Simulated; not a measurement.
# CH8OSi: reaction (ligand exchange), part 2 of 4

Aim: the minimum-energy path and barrier of the reaction (ligand exchange). The ends are relaxed first, then joined by a nudged elastic band. Meant to form: Si1–H10, H11–O2; to break: Si1–O2, H11–H10. The start is a guess near the saddle point, from which both ends are pulled out.

RHF/def2-SVP. The steps go on from the part before.

## 4. More of the same log: end point A relaxed

Output, continued:

```text
relax step  13: F+E_penalty+E_count = -11052.02298765 eV  Δ(F+E_penalty+E_count) = -2.585e-3 eV  max|allowed force component| = 1.061e-1 eV/Å  Δτ_max = 0.0740 Å  (30 SCF iters, accepted)
these checks for a lower state are left out or cut short: starts, cluster_reference, orbital_swaps, neighbouring_geometries, increment
908 factors; integrals over basis functions are off by at most 5.8e-4 eV
mean field evaluation 96: about -11051.9447 eV, gradient 3.7e0 eV
mean field -11052.02524005 eV, -406.1544362402 hartree, gradient 1.6e-5 eV, S^2 0.000000; 0 other end points of the search recorded, 0 dependent functions left out
the calculation of the forces begins
reference -11052.02524005 eV, -406.1544362402 hartree; 18, 18 occupied and 68, 68 virtual orbitals, 908 factors
relax step  14: F+E_penalty+E_count = -11052.02524005 eV  Δ(F+E_penalty+E_count) = -2.252e-3 eV  max|allowed force component| = 1.388e-1 eV/Å  Δτ_max = 0.1951 Å  (29 SCF iters, accepted)
these checks for a lower state are left out or cut short: starts, cluster_reference, orbital_swaps, neighbouring_geometries, increment
908 factors; integrals over basis functions are off by at most 6.2e-4 eV
mean field -11052.02622894 eV, -406.1544725811 hartree, gradient 1.6e-5 eV, S^2 0.000000; 0 other end points of the search recorded, 0 dependent functions left out
the calculation of the forces begins
reference -11052.02622894 eV, -406.1544725811 hartree; 18, 18 occupied and 68, 68 virtual orbitals, 908 factors
relax step  15: F+E_penalty+E_count = -11052.02622894 eV  Δ(F+E_penalty+E_count) = -9.889e-4 eV  max|allowed force component| = 1.590e-1 eV/Å  Δτ_max = 0.1086 Å  (30 SCF iters, accepted)
these checks for a lower state are left out or cut short: starts, cluster_reference, orbital_swaps, neighbouring_geometries, increment
908 factors; integrals over basis functions are off by at most 6.1e-4 eV
mean field -11052.02735736 eV, -406.1545140498 hartree, gradient 1.6e-5 eV, S^2 0.000000; 0 other end points of the search recorded, 0 dependent functions left out
the calculation of the forces begins
reference -11052.02735736 eV, -406.1545140498 hartree; 18, 18 occupied and 68, 68 virtual orbitals, 908 factors
relax step  16: F+E_penalty+E_count = -11052.02735736 eV  Δ(F+E_penalty+E_count) = -1.128e-3 eV  max|allowed force component| = 9.954e-2 eV/Å  Δτ_max = 0.0403 Å  (31 SCF iters, accepted)
these checks for a lower state are left out or cut short: starts, cluster_reference, orbital_swaps, neighbouring_geometries, increment
908 factors; integrals over basis functions are off by at most 6.0e-4 eV
mean field -11052.02837102 eV, -406.1545513012 hartree, gradient 1.6e-5 eV, S^2 0.000000; 0 other end points of the search recorded, 0 dependent functions left out
the calculation of the forces begins
reference -11052.02837102 eV, -406.1545513012 hartree; 18, 18 occupied and 68, 68 virtual orbitals, 908 factors
relax step  17: F+E_penalty+E_count = -11052.02837102 eV  Δ(F+E_penalty+E_count) = -1.014e-3 eV  max|allowed force component| = 2.133e-2 eV/Å  Δτ_max = 0.0834 Å  (30 SCF iters, accepted)
these checks for a lower state are left out or cut short: starts, cluster_reference, orbital_swaps, neighbouring_geometries, increment
908 factors; integrals over basis functions are off by at most 6.1e-4 eV
mean field evaluation 128: about -11052.0288 eV, gradient 9.0e-4 eV
mean field -11052.02881026 eV, -406.1545674427 hartree, gradient 1.6e-5 eV, S^2 0.000000; 0 other end points of the search recorded, 0 dependent functions left out
the calculation of the forces begins
reference -11052.02881026 eV, -406.1545674427 hartree; 18, 18 occupied and 68, 68 virtual orbitals, 908 factors
relax step  18: F+E_penalty+E_count = -11052.02881026 eV  Δ(F+E_penalty+E_count) = -4.392e-4 eV  max|allowed force component| = 6.777e-2 eV/Å  Δτ_max = 0.1016 Å  (29 SCF iters, accepted)
these checks for a lower state are left out or cut short: starts, cluster_reference, orbital_swaps, neighbouring_geometries, increment
908 factors; integrals over basis functions are off by at most 5.9e-4 eV
mean field -11052.02892817 eV, -406.1545717758 hartree, gradient 1.6e-5 eV, S^2 0.000000; 0 other end points of the search recorded, 0 dependent functions left out
the calculation of the forces begins
reference -11052.02892817 eV, -406.1545717758 hartree; 18, 18 occupied and 68, 68 virtual orbitals, 908 factors
relax step  19: F+E_penalty+E_count = -11052.02892817 eV  Δ(F+E_penalty+E_count) = -1.179e-4 eV  max|allowed force component| = 1.269e-1 eV/Å  Δτ_max = 0.0930 Å  (30 SCF iters, accepted)
these checks for a lower state are left out or cut short: starts, cluster_reference, orbital_swaps, neighbouring_geometries, increment
908 factors; integrals over basis functions are off by at most 6.0e-4 eV
mean field -11052.02923967 eV, -406.1545832234 hartree, gradient 2.6e-5 eV, S^2 0.000000; 0 other end points of the search recorded, 0 dependent functions left out
the calculation of the forces begins
reference -11052.02923967 eV, -406.1545832234 hartree; 18, 18 occupied and 68, 68 virtual orbitals, 908 factors
relax step  20: F+E_penalty+E_count = -11052.02923967 eV  Δ(F+E_penalty+E_count) = -3.115e-4 eV  max|allowed force component| = 2.645e-2 eV/Å  Δτ_max = 0.0069 Å  (23 SCF iters, accepted)
908 factors; integrals over basis functions are off by at most 6.0e-4 eV
mean field -11052.02923967 eV, -406.1545832234 hartree, gradient 2.6e-5 eV, S^2 0.000000; 1 other end points of the search recorded, 0 dependent functions left out
the calculation of the forces begins
reference -11052.02923967 eV, -406.1545832234 hartree; 18, 18 occupied and 68, 68 virtual orbitals, 908 factors
Total energy: -11052.02923967 eV, -406.1545832234 hartree
Atom 0 at    -0.149068     0.336291    -0.372845 Å, force    -0.000936     0.001270    -0.000430 eV/Å
Atom 1 at    -0.065023    -0.138774     1.214025 Å, force    -0.014936    -0.003359    -0.008766 eV/Å
Atom 2 at    -0.839236    -0.443914     1.659405 Å, force     0.011062     0.001431     0.002228 eV/Å
Atom 3 at     1.245065     0.545745    -0.810776 Å, force    -0.001007    -0.000156     0.001531 eV/Å
Atom 4 at    -1.147928     1.913435    -0.575157 Å, force    -0.000502     0.004508    -0.001201 eV/Å
Atom 5 at    -2.184664     1.773640    -0.257618 Å, force     0.001651    -0.001710     0.000502 eV/Å
Atom 6 at    -0.720157     2.725623     0.017299 Å, force    -0.000058    -0.003870    -0.003136 eV/Å
Atom 7 at    -1.161794     2.228289    -1.622219 Å, force     0.003192    -0.002839     0.005633 eV/Å
Atom 8 at    -0.766138    -0.738237    -1.192297 Å, force     0.001327     0.003248     0.003078 eV/Å
Atom 9 at     1.724878    -2.895731     2.395503 Å, force    -0.010627     0.026454    -0.010087 eV/Å
Atom 10 at     1.435166    -2.255867     2.137580 Å, force     0.010833    -0.024978     0.010649 eV/Å
Dipole moment:    -0.373619     0.088246    -0.043593 e Å
```

It took 19 s on 1 thread of Intel Xeon 6975P-C (Granite Rapids), shared host; peak memory 0.16 GiB.

Relaxation path:

```
step  energy from step 1 (eV)  largest force component (eV/Å)
   1                   0.0000                          1.2813
   2                  -0.1351                          0.2289
   3                  -0.1944                          0.1624
   4                  -0.2218                          0.1735
   5                  -0.2372                          0.3342
   6                  -0.2420                          0.2756
   7                  -0.2453                          0.1320
   8                  -0.2492                          0.0852
   9                  -0.2527                          0.0847
 10x                  -0.2458                          0.7645
  11                  -0.2543                          0.0418
  12                  -0.2546                          0.2719
  13                  -0.2572                          0.1061
  14                  -0.2594                          0.1388
  15                  -0.2604                          0.1590
  16                  -0.2616                          0.0995
  17                  -0.2626                          0.0213
  18                  -0.2630                          0.0678
  19                  -0.2631                          0.1269
  20                  -0.2634                          0.0265
```

Step 1 is the start. 1 step was tried and not accepted (10; marked x where the table lists them).

After: Bond lengths: Si1–O2 1.659 Å, O2–H3 0.944 Å, Si1–H4 1.476 Å, Si1–C5 1.878 Å, C5–H6 1.093 Å, C5–H7 1.093 Å, C5–H8 1.093 Å, Si1–H9 1.486 Å. Angles: Si1–O2–H3 120.2°, O2–Si1–H4 106.1°, O2–Si1–C5 111.8°, O2–Si1–H9 110.0°, H4–Si1–C5 110.6°, H4–Si1–H9 109.3°, C5–Si1–H9 109.1°, Si1–C5–H6 111.5°, Si1–C5–H7 111.0°, Si1–C5–H8 110.6°, H6–C5–H7 108.0°, H6–C5–H8 107.6°, H7–C5–H8 108.1°.

## 5. A restrained relaxation towards end B

Springs on the bonds that form and break draw the guess towards this end; the thresholds are loose.

File input.yaml:

```yaml
crystal:
  periodic: [false, false, false]
  atoms:
    - { symbol: Si, position_ang: [0.0, 0.0, 0.0] }
    - { symbol: O, position_ang: [0.0, 0.0, 2.03] }
    - { symbol: H, position_ang: [-0.9095, -0.2814, 2.3671] }
    - { symbol: H, position_ang: [1.3768, 0.0, -0.4862] }
    - { symbol: C, position_ang: [-0.8808, 1.5259, -0.6227] }
    - { symbol: H, position_ang: [-1.9334, 1.2723, -0.8671] }
    - { symbol: H, position_ang: [-0.8624, 2.3106, 0.1622] }
    - { symbol: H, position_ang: [-0.3704, 1.9025, -1.5336] }
    - { symbol: H, position_ang: [-0.6877, -1.1914, -0.4862] }
    - { symbol: H, position_ang: [0.9186, -1.3949, 0.555] }
    - { symbol: H, position_ang: [0.7199, -1.0931, 1.4744] }
basis:
  gaussian: { orbitals: def2-SVP }
hamiltonian:
  xc: hf
relax:
  f_tol: 0.15
  max_steps: 25
  restrain:
    - { distance: [0, 9], at: 1.46, k: 30.0 }
    - { distance: [10, 1], at: 1.01, k: 30.0 }
    - { distance: [0, 1], at: 2.88, k: 30.0 }
    - { distance: [10, 9], at: 1.86, k: 30.0 }
```

The run is started by

```
dft run input.yaml --threads 1 --pin off --max-ram 2048MiB --backend cpu --events-out ev --progress --plain --runs-dir out
```

The program printed, cut to the lines that bear on the results:

```text
Warning: RAYON_NUM_THREADS=1 ignored (pool sized by the plan → 1); use --threads N
[...]
[... 1 set-up line as earlier in the session ...]
[...]
918 factors; integrals over basis functions are off by at most 3.6e-4 eV
[...]
mean field -11048.25281537 eV, -406.0158021902 hartree, gradient 2.4e-5 eV, S^2 0.000000; 0 other end points of the search recorded, 0 dependent functions left out
[...]
reference -11048.25281537 eV, -406.0158021902 hartree; 18, 18 occupied and 68, 68 virtual orbitals, 918 factors
[...]
relax step  16: F+E_penalty+E_count = -11051.35103717 eV  Δ(F+E_penalty+E_count) = -5.750e-2 eV  max|allowed force component| = 1.399e0 eV/Å  E_restraint = 0.03740295 eV  max|allowed force component, restraints' pulls added| = 4.851e-1 eV/Å  Δτ_max = 0.2000 Å  (28 SCF iters, accepted)
  distance Si 0 - H 9 = 1.4727 Å
  distance H 10 - O 1 = 0.9724 Å
  distance Si 0 - O 1 = 2.9017 Å
  distance H 10 - H 9 = 1.8812 Å
```

## 6. The log goes on: pulled along the bonds that form and break, towards end B

Output, continued:

```text
relax step  17: F+E_penalty+E_count = -11051.33281257 eV  Δ(F+E_penalty+E_count) = +1.822e-2 eV  max|allowed force component| = 2.525e0 eV/Å  E_restraint = 0.01346597 eV  max|allowed force component, restraints' pulls added| = 1.946e0 eV/Å  Δτ_max = 0.1970 Å  (30 SCF iters, accepted)
  distance Si 0 - H 9 = 1.4730 Å
  distance H 10 - O 1 = 0.9941 Å
  distance Si 0 - O 1 = 2.9005 Å
  distance H 10 - H 9 = 1.8675 Å
relax step  18: F+E_penalty+E_count = -11051.42093636 eV  Δ(F+E_penalty+E_count) = -8.812e-2 eV  max|allowed force component| = 1.313e0 eV/Å  E_restraint = 0.03272193 eV  max|allowed force component, restraints' pulls added| = 1.583e-1 eV/Å  Δτ_max = 0.1867 Å  (30 SCF iters, accepted)
  distance Si 0 - H 9 = 1.4711 Å
  distance H 10 - O 1 = 0.9671 Å
  distance Si 0 - O 1 = 2.8918 Å
  distance H 10 - H 9 = 1.8688 Å
relax step  19: F+E_penalty+E_count = -11051.40509898 eV  Δ(F+E_penalty+E_count) = +1.584e-2 eV  max|allowed force component| = 1.376e0 eV/Å  E_restraint = 0.03133939 eV  max|allowed force component, restraints' pulls added| = 4.725e-1 eV/Å  Δτ_max = 0.1433 Å  (29 SCF iters, rejected (line search))
  distance Si 0 - H 9 = 1.4701 Å
  distance H 10 - O 1 = 0.9678 Å
  distance Si 0 - O 1 = 2.8918 Å
  distance H 10 - H 9 = 1.8683 Å
relax step  20: F+E_penalty+E_count = -11051.42408729 eV  Δ(F+E_penalty+E_count) = -3.151e-3 eV  max|allowed force component| = 1.376e0 eV/Å  E_restraint = 0.03103968 eV  max|allowed force component, restraints' pulls added| = 1.601e-1 eV/Å  Δτ_max = 0.0699 Å  (30 SCF iters, accepted)
  distance Si 0 - H 9 = 1.4706 Å
  distance H 10 - O 1 = 0.9683 Å
  distance Si 0 - O 1 = 2.8919 Å
  distance H 10 - H 9 = 1.8686 Å
[...]
reference -11051.42653851 eV, -406.1324343644 hartree; 18, 18 occupied and 68, 68 virtual orbitals, 918 factors
relax step  21: F+E_penalty+E_count = -11051.42653851 eV  Δ(F+E_penalty+E_count) = -2.451e-3 eV  max|allowed force component| = 1.455e0 eV/Å  E_restraint = 0.02902767 eV  max|allowed force component, restraints' pulls added| = 1.900e-1 eV/Å  Δτ_max = 0.0974 Å  (29 SCF iters, accepted)
  distance Si 0 - H 9 = 1.4703 Å
  distance H 10 - O 1 = 0.9701 Å
  distance Si 0 - O 1 = 2.8922 Å
  distance H 10 - H 9 = 1.8694 Å
these checks for a lower state are left out or cut short: starts, cluster_reference, orbital_swaps, neighbouring_geometries, increment
918 factors; integrals over basis functions are off by at most 7.3e-4 eV
mean field evaluation 160: about -11051.4351 eV, gradient 1.9e-5 eV
mean field -11051.43507869 eV, -406.1327482100 hartree, gradient 1.9e-5 eV, S^2 0.000000; 0 other end points of the search recorded, 0 dependent functions left out
the calculation of the forces begins
reference -11051.43507869 eV, -406.1327482100 hartree; 18, 18 occupied and 68, 68 virtual orbitals, 918 factors
relax step  22: F+E_penalty+E_count = -11051.43507869 eV  Δ(F+E_penalty+E_count) = -8.540e-3 eV  max|allowed force component| = 1.397e0 eV/Å  E_restraint = 0.03102484 eV  max|allowed force component, restraints' pulls added| = 9.460e-2 eV/Å  Δτ_max = 0.1500 Å  (29 SCF iters, accepted)
  distance Si 0 - H 9 = 1.4700 Å
  distance H 10 - O 1 = 0.9682 Å
  distance Si 0 - O 1 = 2.8915 Å
  distance H 10 - H 9 = 1.8696 Å
these checks for a lower state are left out or cut short: starts, cluster_reference, orbital_swaps, neighbouring_geometries, increment
918 factors; integrals over basis functions are off by at most 7.8e-4 eV
mean field -11051.38722261 eV, -406.1309895317 hartree, gradient 1.2e-5 eV, S^2 0.000000; 0 other end points of the search recorded, 0 dependent functions left out
the calculation of the forces begins
reference -11051.38722261 eV, -406.1309895317 hartree; 18, 18 occupied and 68, 68 virtual orbitals, 918 factors
relax step  23: F+E_penalty+E_count = -11051.38722261 eV  Δ(F+E_penalty+E_count) = +4.786e-2 eV  max|allowed force component| = 2.153e0 eV/Å  E_restraint = 0.03084247 eV  max|allowed force component, restraints' pulls added| = 1.889e0 eV/Å  Δτ_max = 0.1951 Å  (31 SCF iters, rejected (line search))
  distance Si 0 - H 9 = 1.4702 Å
  distance H 10 - O 1 = 0.9685 Å
  distance Si 0 - O 1 = 2.8921 Å
  distance H 10 - H 9 = 1.8691 Å
these checks for a lower state are left out or cut short: starts, cluster_reference, orbital_swaps, neighbouring_geometries, increment
918 factors; integrals over basis functions are off by at most 7.7e-4 eV
mean field -11051.42815485 eV, -406.1324937637 hartree, gradient 1.3e-5 eV, S^2 0.000000; 0 other end points of the search recorded, 0 dependent functions left out
the calculation of the forces begins
reference -11051.42815485 eV, -406.1324937637 hartree; 18, 18 occupied and 68, 68 virtual orbitals, 918 factors
relax step  24: F+E_penalty+E_count = -11051.42815485 eV  Δ(F+E_penalty+E_count) = +6.924e-3 eV  max|allowed force component| = 1.565e0 eV/Å  E_restraint = 0.02754160 eV  max|allowed force component, restraints' pulls added| = 3.402e-1 eV/Å  Δτ_max = 0.0952 Å  (30 SCF iters, rejected (line search))
  distance Si 0 - H 9 = 1.4704 Å
  distance H 10 - O 1 = 0.9719 Å
  distance Si 0 - O 1 = 2.8926 Å
  distance H 10 - H 9 = 1.8708 Å
relax step  25: F+E_penalty+E_count = -11051.43507869 eV  Δ(F+E_penalty+E_count) = +0.000e0 eV  max|allowed force component| = 1.397e0 eV/Å  E_restraint = 0.03102484 eV  max|allowed force component, restraints' pulls added| = 9.460e-2 eV/Å  Δτ_max = 0.0000 Å  (29 SCF iters, accepted)
  distance Si 0 - H 9 = 1.4700 Å
  distance H 10 - O 1 = 0.9682 Å
  distance Si 0 - O 1 = 2.8915 Å
  distance H 10 - H 9 = 1.8696 Å
918 factors; integrals over basis functions are off by at most 7.3e-4 eV
mean field -11051.43507869 eV, -406.1327482100 hartree, gradient 1.9e-5 eV, S^2 0.000000; 1 other end points of the search recorded, 0 dependent functions left out
the calculation of the forces begins
reference -11051.43507869 eV, -406.1327482100 hartree; 18, 18 occupied and 68, 68 virtual orbitals, 918 factors
Total energy: -11051.43507869 eV, -406.1327482100 hartree
Atom 0 at     0.345108    -0.155994    -0.518733 Å, force    -0.015980     0.051264    -0.563099 eV/Å
Atom 1 at    -0.856004    -0.343231     2.104858 Å, force     0.985159    -0.372783     0.452803 eV/Å
Atom 2 at    -1.332751    -1.018463     2.568033 Å, force     0.094601     0.064860    -0.071805 eV/Å
Atom 3 at     1.275563    -0.201472    -1.682665 Å, force    -0.011031     0.010233     0.008917 eV/Å
Atom 4 at    -0.552497     1.497940    -0.513592 Å, force     0.018188     0.011406     0.007154 eV/Å
Atom 5 at    -1.270503     1.539766     0.303856 Å, force    -0.004288     0.003047     0.003877 eV/Å
Atom 6 at     0.157401     2.320390    -0.394397 Å, force    -0.008348    -0.010732    -0.014824 eV/Å
Atom 7 at    -1.080859     1.645425    -1.458535 Å, force     0.002382    -0.000498     0.006328 eV/Å
Atom 8 at    -0.575557    -1.307018    -0.662954 Å, force    -0.008838    -0.007296     0.012452 eV/Å
Atom 9 at     1.179823    -0.350403     0.675565 Å, force     0.344839    -0.004934     0.023443 eV/Å
Atom 10 at     0.081376    -0.576441     2.171464 Å, force    -1.396685     0.255432     0.134754 eV/Å
Dipole moment:    -0.013621    -0.217447     0.314334 e Å
```

Run time: 23 s. Hardware: 1 thread of Intel Xeon 6975P-C (Granite Rapids), shared host; peak memory 0.16 GiB.

The steps of the relaxation:

```
step  energy from step 1 (eV)  largest force component (eV/Å)
   1                   0.0000                          3.6677
   2                   1.1650                          3.1167
   3                   0.7675                          2.4141
   4                  -0.1307                          2.3176
   5                  -1.1092                          1.8074
   6                  -1.8809                          1.7957
   7                  -2.3822                          2.0780
   8                  -2.7081                          1.6855
   9                  -2.8332                          1.2299
  10                  -2.8956                          1.1073
 11x                  -2.8860                          2.3049
  12                  -2.9217                          1.0537
  13                  -2.9421                          1.3605
  14                  -2.9895                          1.2963
  15                  -3.0407                          1.3189
  16                  -3.0982                          1.3991
  17                  -3.0800                          2.5248
  18                  -3.1681                          1.3134
 19x                  -3.1523                          1.3762
  20                  -3.1713                          1.3765
  21                  -3.1737                          1.4545
  22                  -3.1823                          1.3967
 23x                  -3.1344                          2.1535
 24x                  -3.1753                          1.5653
  25                  -3.1823                          1.3967
```

Step 1 is the start. 4 steps were tried and not accepted (11, 19, 23, 24; marked x where the table lists them). Energies and forces in the table leave out the springs, which the log lists apart; the run stops on the force with the springs' pull added.

After: Bond lengths: O2–H3 0.948 Å, Si1–H4 1.491 Å, Si1–C5 1.882 Å, C5–H6 1.089 Å, C5–H7 1.093 Å, C5–H8 1.093 Å, Si1–H9 1.481 Å, Si1–H10 1.470 Å, O2–H11 0.968 Å. Angles: H3–O2–H11 106.4°, H4–Si1–C5 109.1°, H4–Si1–H9 106.8°, H4–Si1–H10 106.0°, C5–Si1–H9 112.8°, C5–Si1–H10 112.6°, H9–Si1–H10 109.2°, Si1–C5–H6 110.5°, Si1–C5–H7 110.6°, Si1–C5–H8 110.3°, H6–C5–H7 108.5°, H6–C5–H8 109.0°, H7–C5–H8 107.9°.

Pairs that crossed the distance rule for bonds on the way: came closer Si1–H10, O2–H11; moved apart Si1–O2.

(Continued in part 3 of 4.)
